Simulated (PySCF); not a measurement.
# Substituent chemical shifts

Parent skeleton `[CH3:1][S-:2]`; one hydrogen on atom 1 is replaced by X. Hydrogens on one atom are averaged.

- geometry: PBE0-D3(BJ)/def2-SVP
- NMR shieldings at PBE0/pcSseg-1/GIAO
- run in PySCF 2.14.0 with density-fitted response routines
- a single conformation, isolated molecule, non-relativistic Hamiltonian, equivalent nuclei averaged

Chemical shifts δ = σref − σ; TMS for 13C (σref 184.41), 1H (σref 31.27); CS2 for 33S (σref 495.66), all at this level.

Parent (X = H): C1 22.9, S2 -217.0, H(C1) 1.92 ppm. Effects are Δδ = δ(X) − δ(H), positive for deshielding.

Problem. Order these by the shift of H(C1), most shielded first.
A. X = CONH2
B. X = CH2CN
C. X = allyl

Solution. C (+0.60 ppm), A (+0.74 ppm), B (+0.90 ppm).

Problem. Order these by the shift of S2, most shielded first.
A. X = CH2OH
B. X = CH2CN
C. X = CONH2
D. X = allyl
E. X = CH2OCH3

Solution. A (-16.6 ppm), C (+32.5 ppm), D (+111.1 ppm), E (+114.2 ppm), B (+145.4 ppm).

Timing: 6 timed runs behind this (PBE0/pcSseg-1 NMR shielding; inputs of 5 to 12 atoms) needed 2.1 to 17 s of wall time each (median 7.5 s), on one thread (processor not recorded).
